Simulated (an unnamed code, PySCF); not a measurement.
Pair of molecules: HF (SMILES F) (first 2 atoms) with HF (SMILES F); geometry from B3LYP-D3(BJ)/def2-TZVP.
(charge 0, multiplicity 1):
```xyz
4

F     -0.002    -0.046     0.241
H     -0.531    -0.702    -0.147
F     -0.142    -0.336     2.938
H      0.003    -0.114     2.044
```

Monomers are frozen at their geometry in the pair; levels with a basis set take the counterpoise correction.

Correlated levels freeze the cores. CBS: X⁻³ extrapolation of the correlation energy, Hartree–Fock from the larger set.

Codes used: unnamed code (Gaussian basis) for Hartree–Fock, density functionals and correlated methods; PySCF for the dispersion terms.

Q: What interaction energy does r2SCAN-D4/def2-TZVPPD give?

A: -222 meV

The unnamed code is a first-principles code.
